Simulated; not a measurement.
Born–Oppenheimer molecular dynamics of ClH4NSi (7 atoms, charge 0, multiplicity 1). It starts from a relaxed structure.

Method: RKS B3LYP/def2-SVP.

```
ensemble        : NVT, Langevin thermostat
time step       : 1 fs
steps asked     : 250
set temperature : 700 K
friction        : 0.005 /fs
seed            : 568990
```

Frames 10 fs apart, positions in Å, forces in eV/Å.

Velocities at 30 fs (Å/ps):

```
Si -3.86 4.26 1.16
N 3.80 1.62 -2.47
H 9.04 2.97 7.83
H -6.15 -5.31 -11.14
H -4.06 -20.76 -23.17
Cl 1.01 -5.64 3.14
H -1.45 6.45 -5.18
```

```xyz
7
Properties=species:S:1:pos:R:3:forces:R:3 time_fs=30 energy_less_start_eV=0.284 T=241
Si 0.001 -0.113 0.113 -0.55 1.77 0.01
N 0.177 -0.063 1.834 2.00 1.58 -0.60
H -0.373 -0.482 2.552 -0.70 -0.41 0.28
H 0.829 0.653 2.243 -0.85 -0.99 -0.47
H 1.305 -0.110 -0.660 -0.46 -0.20 0.47
Cl -0.964 1.726 -0.722 0.67 -1.24 0.61
H -0.970 -1.171 -0.131 -0.10 -0.52 -0.31
7
Properties=species:S:1:pos:R:3:forces:R:3 time_fs=40 energy_less_start_eV=0.123 T=541
Si -0.040 -0.045 0.121 -0.78 -0.52 -0.41
N 0.241 -0.012 1.796 0.85 0.61 0.16
H -0.402 -0.436 2.449 -0.06 0.14 0.30
H 0.928 0.652 2.192 -0.69 -0.64 -0.02
H 1.159 -0.312 -0.636 0.91 0.27 -0.35
Cl -0.940 1.661 -0.690 0.04 0.09 0.05
H -0.909 -1.202 -0.221 -0.26 0.05 0.28
7
Properties=species:S:1:pos:R:3:forces:R:3 time_fs=50 energy_less_start_eV=0.348 T=359
Si -0.077 0.010 0.092 1.54 -3.33 0.66
N 0.318 0.061 1.742 -1.23 -0.83 0.94
H -0.404 -0.232 2.403 0.05 0.02 -0.15
H 0.990 0.586 2.254 0.86 0.64 0.01
H 1.213 -0.246 -0.598 -0.03 0.13 -0.29
Cl -0.908 1.606 -0.644 -1.50 2.80 -1.35
H -1.008 -1.180 -0.122 0.31 0.57 0.18
7
Properties=species:S:1:pos:R:3:forces:R:3 time_fs=60 energy_less_start_eV=0.475 T=402
Si -0.076 -0.004 0.062 2.42 -1.28 2.00
N 0.360 0.077 1.761 -2.50 -1.76 -1.29
H -0.402 0.059 2.453 0.58 0.11 -0.31
H 1.110 0.634 2.011 1.90 1.46 0.90
H 1.230 -0.106 -0.710 -0.58 -0.44 0.26
Cl -0.921 1.615 -0.619 -1.46 3.13 -1.35
H -1.166 -0.930 -0.029 -0.35 -1.23 -0.22
7
Properties=species:S:1:pos:R:3:forces:R:3 time_fs=70 energy_less_start_eV=0.186 T=637
Si -0.043 -0.067 0.086 -1.29 0.02 -0.84
N 0.375 0.067 1.736 -1.21 -0.29 0.95
H -0.287 0.410 2.462 0.11 -0.68 -0.88
H 1.149 0.659 1.858 1.86 0.97 0.27
H 1.106 -0.291 -0.836 0.13 0.02 0.41
Cl -0.972 1.717 -0.617 0.16 -0.32 0.03
H -1.054 -1.167 -0.096 0.24 0.28 0.07
7
Properties=species:S:1:pos:R:3:forces:R:3 time_fs=80 energy_less_start_eV=0.441 T=393
Si -0.051 -0.117 0.097 -0.62 0.37 -1.38
N 0.440 0.074 1.719 -0.82 -0.21 -0.12
H -0.310 0.525 2.248 0.53 0.03 0.46
H 1.342 0.509 1.815 0.33 0.47 0.43
H 1.116 -0.471 -0.746 0.22 0.45 -0.07
Cl -1.032 1.803 -0.632 0.75 -1.83 0.51
H -0.896 -1.352 -0.098 -0.40 0.72 0.16
7
Properties=species:S:1:pos:R:3:forces:R:3 time_fs=90 energy_less_start_eV=0.464 T=397
Si -0.077 -0.115 0.071 0.60 2.64 0.46
N 0.497 0.098 1.719 0.24 0.36 -0.15
H -0.064 0.629 2.383 -0.44 -0.26 -0.02
H 1.462 0.418 1.915 -0.52 -0.39 -0.67
H 1.215 -0.289 -0.683 -0.58 -0.18 -0.12
Cl -1.077 1.852 -0.662 0.90 -1.93 0.58
H -1.117 -1.132 -0.054 -0.21 -0.23 -0.09
7
Properties=species:S:1:pos:R:3:forces:R:3 time_fs=100 energy_less_start_eV=0.410 T=444
Si -0.110 -0.035 0.050 -0.47 2.42 0.96
N 0.524 0.142 1.695 0.67 -1.03 -2.77
H 0.033 0.523 2.467 -0.41 0.43 0.92
H 1.552 0.175 1.723 -0.70 0.23 0.41
H 1.122 -0.200 -0.781 -0.39 -0.39 0.02
Cl -1.097 1.858 -0.668 0.85 -1.21 0.46
H -1.340 -0.860 -0.076 0.45 -0.44 0.01
7
Properties=species:S:1:pos:R:3:forces:R:3 time_fs=110 energy_less_start_eV=0.173 T=503
Si -0.141 0.101 0.056 -1.72 -1.10 -0.45
N 0.522 0.163 1.610 0.88 0.02 0.15
H 0.081 0.377 2.482 -0.60 0.13 0.40
H 1.527 0.135 1.743 0.11 0.08 -0.15
H 0.868 -0.344 -0.882 0.80 0.14 -0.35
Cl -1.106 1.815 -0.670 0.21 0.07 0.14
H -1.215 -0.990 -0.067 0.32 0.66 0.26
7
Properties=species:S:1:pos:R:3:forces:R:3 time_fs=120 energy_less_start_eV=0.331 T=283
Si -0.181 0.182 0.065 1.59 -2.88 -0.40
N 0.546 0.181 1.590 -0.02 0.42 0.93
H -0.061 0.244 2.413 0.66 -0.04 -0.10
H 1.549 0.249 1.748 -0.33 0.22 0.17
H 0.912 -0.218 -0.898 -0.19 0.34 0.16
Cl -1.120 1.766 -0.670 -1.03 1.84 -0.58
H -1.081 -0.985 0.129 -0.68 0.09 -0.19
7
Properties=species:S:1:pos:R:3:forces:R:3 time_fs=130 energy_less_start_eV=0.203 T=285
Si -0.181 0.168 0.060 1.14 -0.82 1.21
N 0.565 0.233 1.623 -0.25 0.14 0.70
H 0.007 0.216 2.484 0.08 -0.05 -0.42
H 1.495 0.592 1.861 -0.33 -0.03 -0.51
H 0.996 0.042 -0.822 -0.06 -0.47 -0.30
Cl -1.146 1.772 -0.687 -0.81 1.46 -0.46
H -1.264 -0.842 0.186 0.24 -0.22 -0.21
7
Properties=species:S:1:pos:R:3:forces:R:3 time_fs=140 energy_less_start_eV=0.083 T=506
Si -0.138 0.115 0.078 -0.37 0.52 0.41
N 0.583 0.290 1.656 -0.67 -0.33 -0.28
H 0.070 0.069 2.531 0.50 0.40 -0.85
H 1.341 0.958 1.767 -0.04 -0.06 0.28
H 0.903 -0.139 -0.949 0.04 -0.10 0.12
Cl -1.177 1.808 -0.710 0.31 -0.25 0.28
H -1.221 -0.896 0.175 0.23 -0.18 0.03
```

Of the whole run (250 fs, mean temperature of the second half 430 K): The mean temperature of the second half is 39 % below the set value. A run of 0.25 ps of so small a system gives no equilibrium averages.

Time of the run: 8.5 min on 1 thread of Arm Neoverse V1 (shared host), peak memory 0.12 GiB.
